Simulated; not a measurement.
CaCO3 (R-3c, No. 167), treated with LDA (PAW).

Input file:

Input:
```yaml
crystal:
  lattice:
    - [5.6203687843, -2.456892231, -0.0402072383]
    - [5.6203687843, 2.456892231, -0.0402072383]
    - [4.575872721, 0.0, 4.0850789674]
  atoms:
    - { symbol: Ca, position: [0.0, 0.0, 0.0] }
    - { symbol: Ca, position: [0.5, 0.5, 0.5] }
    - { symbol: C, position: [0.25, 0.25, 0.25] }
    - { symbol: C, position: [0.75, 0.75, 0.75] }
    - { symbol: O, position: [0.9909577413, 0.5090422587, 0.25] }
    - { symbol: O, position: [0.25, 0.9909577413, 0.5090422587] }
    - { symbol: O, position: [0.5090422587, 0.25, 0.9909577413] }
    - { symbol: O, position: [0.0090422587, 0.4909577413, 0.75] }
    - { symbol: O, position: [0.75, 0.0090422587, 0.4909577413] }
    - { symbol: O, position: [0.4909577413, 0.75, 0.0090422587] }
basis:
  ecutwfc: 520
  ecutrho_ratio: 4
  xc_grid: 2
kpoints:
  mp_grid: { grid: [8, 8, 8] }
hamiltonian:
  xc: lda
  dispersion: none
  pseudopotentials: { kind: paw }
scf:
  occupations: { method: fermi_dirac, width: 0.01 }
output:
  forces: true
  stress: true
  eigenvalues: true
relax:
  f_tol: 0.004
  escape_saddle: false
  max_steps: 80
  cell: { stress_tol: 0.02, fix: [volume] }
```

Excerpt of the program's output:

```
Relaxation: its limit of steps is 80 (relax.max_steps)
Crystal: 10 atoms, lattice volume = 113.723 Å³
Basis set: ecut = 520 eV, 3069 PW (Γ), exchange–correlation on 96×96×96 points (8 copies of the dense FFT grid, shifted against one another)
Bands: 42, of which v1, the nominal top of the filled ones, is band 32 counted from 1 (31 counted from 0)
Symmetry: 12 space group operations
Space group: R-3c (ITA 167), of the structure as read, at distance tolerance 4.8e-5 Å
k-points: 65 of 512
Functional: x = slater, c = lda
SCF iter   1: F=—  HF=-7371.154541 eV  |F-HF|=—  |Δ(HF+E_count)|=         —  Δρ=1.42e-2  dr2=1.97e-1
SCF iter   2: F=—  HF=-7371.099888 eV  |F-HF|=—  |Δ(HF+E_count)|=   5.47e-2  Δρ=4.55e-3  dr2=1.46e-2
  ...
SCF 1 converged in 7 iterations: F = -7371.095217 eV  dr2 = 6.64e-9
Crystal: 10 atoms, lattice volume = 113.723 Å³
Basis set: ecut = 520 eV, 3081 PW (Γ), exchange–correlation on 96×96×96 points (8 copies of the dense FFT grid, shifted against one another)
Initial density: handed on by an earlier stage of this run
  ...
Crystal: 10 atoms, lattice volume = 113.723 Å³
Basis set: ecut = 520 eV, 3093 PW (Γ), exchange–correlation on 96×96×96 points (8 copies of the dense FFT grid, shifted against one another)
SCF 3 converged in 4 iterations: F = -7371.106931 eV  dr2 = 2.67e-7
Crystal: 10 atoms, lattice volume = 113.723 Å³
SCF iter   5: F=—  HF=-7371.106961 eV  |F-HF|=—  |Δ(HF+E_count)|=   3.25e-9  Δρ=2.55e-7  dr2=4.61e-11
SCF iter   6: F=-7371.106961 eV  HF=-7371.106961 eV  |F-HF|=1.82e-12  |Δ(HF+E_count)|=  1.00e-11  Δρ=3.40e-8  dr2=9.57e-13
SCF 4 converged in 6 iterations: F = -7371.106961 eV  dr2 = 9.57e-13
SCF converged after 6 iterations
Free energy (F): -7371.106961 eV
Internal energy: -7371.106961 eV  (E = F + TS)
E sigma→0 (E₀):  -7371.106961 eV
Fermi energy:    7.634850 eV
--- Forces (eV/Å), atoms counted from 1 ---
  atom   1  Ca     0.00000000     0.00000000    -0.00000000
  atom   2  Ca     0.00000000     0.00000000     0.00000000
  atom   3  C      0.00000000     0.00000000    -0.00000000
  atom   4  C      0.00000000    -0.00000000     0.00000000
  atom   5  O     -0.00000000     0.00242133    -0.00000000
  atom   6  O     -0.00051469    -0.00121067     0.00203279
  atom   7  O      0.00051469    -0.00121067    -0.00203279
  atom   8  O     -0.00000000    -0.00242133     0.00000000
  atom   9  O      0.00051469     0.00121067    -0.00203279
  atom  10  O     -0.00051469     0.00121067     0.00203279
--- Stress (GPa, compression-positive) ---
        1.826792       0.000000      -0.003148
        0.000000       1.839224      -0.000000
       -0.003148      -0.000000       1.838427
  P = ⅓ Tr σ = 1.8348 GPa (18.348 kbar)
```

The cell is one volume of an energy–volume scan, off the minimum.

The PAW data were made under PBE.

Note: the volume lies 7 % below that of the published cell.

The program is an electronic-structure code.
